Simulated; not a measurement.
in.yaml

```yaml
crystal:
  periodic: [false, false, false]
  atoms:
    - {symbol: N, position_ang: [0.000000, 0.000000, 0.000000]}
    - {symbol: S, position_ang: [0.000000, 0.000000, 1.321000]}
basis:
  gaussian: {orbitals: STO-3G}
magnetization: {spin_polarized: false, initial_magnetization: 1}
correlation: {active_space: {window: {electrons: 1, orbitals: 2}}}
scf: {lower_state_search: off}
```

```sh
$ dft run in.yaml --threads 1 --pin off --events-out ev --progress --plain --max-ram 2393MiB
```

(1) Roughly how long does this take on 1 thread of Intel Xeon Platinum 8488C, shared host, and how much host memory?

```
these checks for a lower state are left out or cut short: stability, starts, cluster_reference, orbital_swaps, neighbouring_geometries, increment
163 factors; integrals over basis functions are off by at most 1.6e-5 eV
mean field evaluation 1: about -12155.4587 eV, gradient 1.5e1 eV
mean field evaluation 2: about -12155.4852 eV, gradient 1.5e1 eV
mean field evaluation 4: about -12156.5488 eV, gradient 2.2e0 eV
mean field evaluation 8: about -12156.5754 eV, gradient 7.5e-3 eV
mean field -12156.57538280 eV, -446.7459052952 hartree, gradient 5.1e-6 eV, S^2 0.750000; 0 other end points of the search recorded, 0 dependent functions left out
reference -12156.57538280 eV, -446.7459052952 hartree; 12, 11 occupied and 2, 3 virtual orbitals, 163 factors
state -12156.57538280 eV, -446.7459052952 hartree
Total energy: -12156.57538280 eV, -446.7459052952 hartree
Checks for a lower state left out: stability, starts, cluster_reference, orbital_swaps, neighbouring_geometries, increment
```

Natural occupations: 1.0000 0.0000.

## Answers

(1) 2.1 s wall and 0.08 GiB.
